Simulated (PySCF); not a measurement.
Species: C4H6 (charge +1 and doublet state).
InChI=1S/C4H6/c1-3-4-2/h1H,4H2,2H3/q+1

Computed geometry: GFN2-xTB, gas phase. This method treats the open shell by occupation alone, without spin polarisation.

Masses are those of the commonest isotopes; rigid-rotor values at the optimised geometry. 

(1) Give the principal moments of inertia and the rotational constants in MHz.

(2) What kind of rotor is it?

(3) Is it planar, by Δ = Ic − Ia − Ib?

(4) Give the other two planar moments, Paa and Pbb, and the rms extents of the mass along the axes.

(5) Where do the levels up to J = 3 lie, in K?

(6) Estimate the classical rotational partition function at 50 K, 200 K and 298.15 K.

Results:

(1) Ia = 16.84, Ib = 112.33, Ic = 123.32 u·Å²; 505379 MHz·u·Å²/I gives A = 30004, B = 4499, C = 4098 MHz.

(2) A near-prolate asymmetric top. Ray's parameter κ = (2B − A − C)/(A − C) = -0.969; −1 is the prolate and +1 the oblate limit.

(3) Not planar: Δ = Ic − Ia − Ib = -5.85 u·Å². For a rigid frame Δ = −2 Σ m c², so Σ m c² = 2.93 u·Å² lies off the ab plane, practically all of it from hydrogen. The atom farthest from that plane is 0.86 Å away.

(4) Paa = Σ m a² = (Ib + Ic − Ia)/2 = 109.40 and Pbb = Σ m b² = (Ia + Ic − Ib)/2 = 13.92 u·Å². With the mass M = 54.05 u, the rms extents √(P/M) along a, b and c are 1.42, 0.51, 0.23 Å.

(5) Above 0(0,0), as E/k:
J = 1: 1(0,1) 0.413, 1(1,1) 1.637, 1(1,0) 1.656
J = 2: 2(0,2) 1.238, 2(1,2) 2.443, 2(1,1) 2.500, 2(2,1) 6.173, 2(2,0) 6.173
J = 3: 3(0,3) 2.474, 3(1,3) 3.651, 3(1,2) 3.767, 3(2,2) 7.410, 3(2,1) 7.411, 3(3,1) 13.579, 3(3,0) 13.579
The levels of one J sum to (2J + 1)J(J + 1)(A + B + C)/3.

(6) Point group Cs, symmetry number σ = 1; q = (√π/σ)·√((kT/h)³/(ABC)), k/h = 20836.6 MHz/K: 2530 at 50 K, 20300 at 200 K, 36900 at 298.15 K.

For this open shell read J as N, the rotation without spin; fine and hyperfine splittings come on top. Stationary, but not proved a minimum. Zero-point vibration and centrifugal distortion are left out.

Time and hardware: the calculation behind this (10 atoms in its input) took 12 s on one thread (processor not recorded).
